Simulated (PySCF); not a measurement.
Maleimide, C₄H₃NO₂.
Atom-mapped SMILES: `[O:1]=[C:2]1[CH:3]=[CH:4][C:5](=[O:6])[NH:7]1`

Probes without a nucleus sit at each ring's centroid and 1 Å off its mean plane on both sides; NICS is minus the shielding there, NICSzz its component along the normal. Level: GIAO B97-2/pcSseg-2 (PySCF, non-relativistic, gas phase) on the PBE0-D3(BJ)/def2-TZVP geometry, one conformer.

Ring bond lengths (Å): C2–C3 1.496, C3–C4 1.329, C4–C5 1.496, C5–N7 1.385, N7–C2 1.385.

**Question.** Give the NICS values of each ring in ppm.

**Answer.** 
| ring | type | NICS(0) | NICS(1), two faces | NICS(1)zz, two faces | rms pucker (Å) | centre to ring atoms, mean (Å) |
| --- | --- | --- | --- | --- | --- | --- |
| C2–C3–C4–C5–N7 | 5-membered ring with N; formal bonds 1 double, 4 single | 1.5 | -1.1 / -1.1 | -0.7 / -0.7 | 0.00 | 1.21 |

**Question.** What can be read from them?

**Answer.** 
- C2–C3–C4–C5–N7: mean NICS(1)zz -0.7 ppm, near zero. That is too small in size for a clear verdict by the NICS criterion.

**Question.** What does the geometric index give? Use HOMA with the parameters of Krygowski (1993).

**Answer.** 
- C2–C3–C4–C5–N7: HOMA -0.48; the largest term is that of C2–C3, α(R − Ropt)² = 3.00. The geometric and the magnetic index point the same way.

**Question.** What is the mean of the two in-plane components of NICS at the first NICS(1) probe listed for ring C2–C3–C4–C5–N7, 1 Å off the ring?

**Answer.** The isotropic value is a third of the trace: (3 × -1.1 − (-0.7))/2 = -1.3 ppm.

**Question.** What are the shieldings of the ring atoms and their hydrogens in the same run (means over atoms taken as equivalent)?

**Answer.** 
```
       atoms            environment  σ isotropic (ppm)  principal values of the symmetric part, first atom (ppm)
     C2 (×2)  amide carbonyl carbon                8.7                                         -82.1, 33.8, 74.3
     C3 (×2)       alkene CH carbon               42.5                                        -85.9, 74.0, 139.4
          N7         amide nitrogen               97.0                                         56.2, 96.6, 138.2
H on C3 (×2)       vinylic hydrogen              24.93                                          22.0, 24.7, 28.1
     H on N7     amide N–H hydrogen              25.19                                          23.4, 23.8, 28.4
```

**Question.** How do the values depend on the level or the medium?

**Answer.** 
| level | NICS(0), C2–C3–C4–C5–N7 | mean NICS(1)zz, C2–C3–C4–C5–N7 |
| --- | --- | --- |
| B97-2/pcSseg-2, gas | 1.5 | -0.7 |
| KT3/pcSseg-2, gas | 1.1 | -0.7 |
| PBE0/pcSseg-2, gas | 1.6 | -0.8 |
| wB97X-D/pcSseg-2, gas | 1.8 | -0.4 |
| WP04/pcSseg-2, IEF-PCM chloroform | 1.6 | 0.6 |
| wB97X-D/pcSseg-2, IEF-PCM chloroform | 2.2 | 0.4 |

The geometry is the same throughout; the continuum's cavity takes Bondi-type radii × 1.2.

Wall time of the runs with 10 atoms in the input: B97-2/pcSseg-2 NMR shielding, 16 s; WP04/pcSseg-2 NMR shielding, 16 s; PBE0/pcSseg-2 NMR shielding, 17 s; wB97X-D/pcSseg-2 NMR shielding (2 runs), 20 s each; KT3/pcSseg-2 NMR shielding, 21 s. They ran on 2 threads of Intel Xeon 6975P-C. Each time covers all that its run computed. The hosts were shared with other jobs, which can slow a run.
